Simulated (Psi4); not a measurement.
**BLYP/def2-SVPD run of NSF3 (SMILES N#S(F)(F)F)**

What is the vertical singlet–triplet gap of NSF3 at BLYP/def2-SVPD? 

The calculation is run with Psi4 1.11.

18 further runs of the same task are left out: 18 that didn't finish. Runs told in other sessions of the task aren't counted.

## (1) Starting point

The species is NSF3 (5 atoms), meant as a singlet with charge 0. SMILES: `N#S(F)(F)F`. The shape is that of a PBE0-D4/def2-TZVP optimisation.

Bond lengths: N1–S2 1.409 Å, S2–F3 1.555 Å, S2–F4 1.555 Å, S2–F5 1.555 Å. Angles: N1–S2–F3 122.6°, N1–S2–F4 122.6°, N1–S2–F5 122.6°, F3–S2–F4 93.7°, F3–S2–F5 93.7°, F4–S2–F5 93.7°.

## (2) A single-point energy at BLYP/def2-SVPD

File job.inp:

```
memory 2.2 GB

molecule mol {
  0 1
  N     -0.66070494    -0.00784236     3.00727236
  S     -0.08945963    -0.00105825     0.40721708
  F      1.93388902    -1.77501975    -0.77286019
  F     -2.09498818    -0.60019591    -1.65490876
  F      0.91124483     2.38409738    -0.98672050
  units bohr
  symmetry c1
}

set basis def2-SVPD
set puream true
set e_convergence 1e-09
set d_convergence 1e-08
set scf_type pk
set dft_radial_points 99
set dft_spherical_points 590

result, w = energy("blyp", return_wfn=True)
oeprop(w, "LOWDIN_CHARGES", "QUADRUPOLE", "WIBERG_LOWDIN_INDICES")
```

Command:

```sh
$ psi4 -n 1 job.inp job.out
```

job.out:

```text
[...]
  Running in c1 symmetry.
[...]
  Nuclear repulsion =  284.226728961951039
[...]
  Multiplicity = 1
[...]
  Nalpha       = 25
  Nbeta        = 25
[...]
    Number of basis functions: 116
[...]
   @RKS iter   1:  -751.44688750047123    9.27825e-01   9.17569e-03 DIIS/ADIIS
[...]
   @RKS iter  13:  -751.92088147723246   -2.27374e-12   1.14993e-09 DIIS
[...]
    Orbital Energies [Eh]
    ---------------------
    Doubly Occupied:
       1A    -88.421410     2A    -24.395477     3A    -24.395374
       4A    -24.395371     5A    -14.054599     6A     -7.960990
       7A     -5.995206     8A     -5.995206     9A     -5.994085
      10A     -1.258217    11A     -1.166240    12A     -1.166238
      13A     -0.896674    14A     -0.678661    15A     -0.587478
      16A     -0.587477    17A     -0.499017    18A     -0.480718
      19A     -0.480715    20A     -0.436555    21A     -0.436554
      22A     -0.419414    23A     -0.356622    24A     -0.303129
      25A     -0.303128
[...]
  @RKS Final Energy:  -751.92088147723246
   => Energetics <=
    Nuclear Repulsion Energy =            284.2267289619510393
    One-Electron Energy =               -1603.2224983989167413
    Two-Electron Energy =                 631.0197312824586788
    DFT Exchange-Correlation Energy =     -63.9448433227254114
    Empirical Dispersion Energy =           0.0000000000000000
    VV10 Nonlocal Energy =                  0.0000000000000000
    Total Energy =                       -751.9208814772324558
[...]
 Multipole Moments:
 ------------------------------------------------------------------------------------
     Multipole            Electronic (a.u.)      Nuclear  (a.u.)        Total (a.u.)
 ------------------------------------------------------------------------------------
 L = 1.  Multiply by 2.5417464519 to convert [e a0] to [Debye]
 Dipole X            :          0.4994797           -0.3438495            0.1556302
 Dipole Y            :          0.0059375           -0.0040747            0.0018629
 Dipole Z            :         -2.2734124            1.5651108           -0.7083016
 Magnitude           :                                                    0.7252002
 L = 2.  Multiply by 1.3450342976 to convert [e a0^2] to [Debye ang]
 Quadrupole XX       :       -108.4544985           83.8098933          -24.6446052
 Quadrupole XY       :         -0.0146824            0.0125774           -0.0021051
[...]
```

It took 13 s on 1 thread of Intel Xeon 6975P-C (Granite Rapids), shared host; peak memory 0.73 GiB.

## (3) The triplet, same level

File job.inp:

```
memory 2.2 GB

molecule system {
  0 3
  N     -0.66070494    -0.00784236     3.00727236
  S     -0.08945963    -0.00105825     0.40721708
  F      1.93388902    -1.77501975    -0.77286019
  F     -2.09498818    -0.60019591    -1.65490876
  F      0.91124483     2.38409738    -0.98672050
  units au
  symmetry c1
}

set globals {
  basis def2-SVPD
  reference uks
  puream true
  e_convergence 1e-09
  d_convergence 1e-08
  scf_type pk
  dft_radial_points 99
  dft_spherical_points 590
  maxiter 100
}

E = energy("blyp")
print_variables()
```

Command:

```sh
$ psi4 -n 1 job.inp job.out
```

job.out:

```text
[...]
  Running in c1 symmetry.
[...]
  Nuclear repulsion =  284.226728961951039
[...]
  Multiplicity = 3
[...]
  Nalpha       = 26
  Nbeta        = 24
[...]
    Number of basis functions: 116
[...]
   @UKS iter   1:  -751.44071366538697    9.33999e-01   7.08938e-03 DIIS/ADIIS
[...]
   @UKS iter  40:  -751.71329231219227   -1.93268e-12   8.86066e-09 DIIS
[...]
   @S^2 Observed:                2.002128850E+00
[...]
    Orbital Energies [Eh]
    ---------------------
    Alpha Occupied:
       1A    -88.395120     2A    -24.384015     3A    -24.383914
       4A    -24.365262     5A    -14.108082     6A     -7.943469
       7A     -5.979192     8A     -5.977260     9A     -5.975850
      10A     -1.247368    11A     -1.160952    12A     -1.149644
      13A     -0.959669    14A     -0.678371    15A     -0.592325
      16A     -0.580145    17A     -0.501260    18A     -0.473310
      19A     -0.471428    20A     -0.438478    21A     -0.425457
      22A     -0.409323    23A     -0.408840    24A     -0.379073
      25A     -0.344496    26A     -0.109897
    Alpha Virtual:
[...]
  @UKS Final Energy:  -751.71329231219227
   => Energetics <=
    Nuclear Repulsion Energy =            284.2267289619510393
    One-Electron Energy =               -1603.2123702272242554
    Two-Electron Energy =                 631.2657356646182052
    DFT Exchange-Correlation Energy =     -63.9933867115372053
    Empirical Dispersion Energy =           0.0000000000000000
    VV10 Nonlocal Energy =                  0.0000000000000000
    Total Energy =                       -751.7132923121922659
  UHF NO Occupations:
  HONO-2 :   24  A 1.9996149
  HONO-1 :   25  A 1.0000000
[...]
 Multipole Moments:
 ------------------------------------------------------------------------------------
     Multipole            Electronic (a.u.)      Nuclear  (a.u.)        Total (a.u.)
 ------------------------------------------------------------------------------------
 L = 1.  Multiply by 2.5417464519 to convert [e a0] to [Debye]
 Dipole X            :          0.3399814           -0.3438495           -0.0038681
 Dipole Y            :         -0.0445264           -0.0040747           -0.0486010
 Dipole Z            :         -1.6112695            1.5651108           -0.0461587
 Magnitude           :                                                    0.0671390
[...]
```

It took 53 s on 1 thread of Intel Xeon 6975P-C (Granite Rapids), shared host; peak memory 0.73 GiB.

## (4) Summary of results

At BLYP/def2-SVPD:

```
                                        quantity          value
                           singlet: total energy  -751.92088 Eh
                          singlet: dipole moment         1.84 D
                            singlet: HOMO energy       -8.25 eV
                            singlet: LUMO energy       -2.61 eV
                          singlet: HOMO–LUMO gap        5.64 eV
                           triplet: total energy  -751.71329 Eh
                          triplet: dipole moment         0.17 D
     triplet: HOMO energy (highest over α and β)       -2.99 eV
                                   triplet: ⟨S²⟩          2.002
vertical energy of the triplet above the singlet       5.649 eV
```

At this shape the triplet lies 5.65 eV (545 kJ/mol) above the singlet.
